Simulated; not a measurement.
PBE against FCI for CH2, multiplicity 3. Each level is taken at its own relaxed geometries (where no basis is named, cc-pVDZ; correlated levels with the program's default frozen cores; DFT functionals carry a dispersion term only where D3 is named).

The structure compared is the lowest at FCI among those that both levels reach and that pass the checks made (modes over 15 cm⁻¹, clear bonding, no singlet with degenerate open orbitals and, where defined, T1 under 0.022 for singlets or 0.03 for open shells and <S²> within 0.1 of the pure value). Its geometry at PBE:

```xyz
3

C     -0.0166     0.2752     0.0563
H     -0.9973    -0.2178     0.0661
H      1.0141    -0.0574    -0.1224
```
Charge 0, spin multiplicity 3.

```json
[
 {"quantity": "mean C–H bond (Å)", "HF": "1.081", "PBE": "1.098", "MP2": "1.090", "CCSD(T)": "1.096", "FCI": "…"},
 {"quantity": "highest mode (cm⁻¹)", "HF": "3496", "PBE": "3313", "MP2": "3436", "CCSD(T)": "3365", "FCI": "…"},
 {"quantity": "harmonic zero-point energy (kcal/mol)", "HF": "11.40", "PBE": "10.55", "MP2": "11.15", "CCSD(T)": "10.91", "FCI": "…"}
]
```

Task: Estimate the withheld FCI values from the levels shown.

Result: 
- mean C–H bond (Å), FCI: 1.096
- highest mode (cm⁻¹), FCI: 3361
- harmonic zero-point energy (kcal/mol), FCI: 10.89

PBE − FCI: mean C–H bond (Å) +0.002; highest mode (cm⁻¹) -48; harmonic zero-point energy (kcal/mol) -0.34.

The ab initio and DFT runs are unrestricted. FCI started from a stationary point reached with frozen-core CCSD(T)/cc-pVDZ. Only some starts were tried; other isomers or loose complexes may lie lower. Modes are matched by rank, not by symmetry. 

Full CI is exact within this basis and frozen core, and small bases are far from the limit. Differences are taken before rounding.
Like structures have the same bonds, angles within 12° and torsions within 30°; open shells and d-metal species must also agree within 0.045 Å and 12 % in the top mode, and such a diatomic may not be both longer by over 0.015 Å and stiffer by over 3 % at one level, to screen out the grossest mismatches of electronic state.
The multiplicity was held at 3; other spin states were not compared, and one may lie lower.
FCI: Full CI is exact only within this basis and frozen core, and gives the lowest state of the symmetry of its starting determinant.
Bonds are judged by distance (1.2 times the sum of covalent radii, 1.32 for bridging hydrogen, 1.5 where pieces are held stiffly; atoms across a flat four-ring of two O, N, S or halogen bridges, and doubly bridged s-block atoms, are not joined).
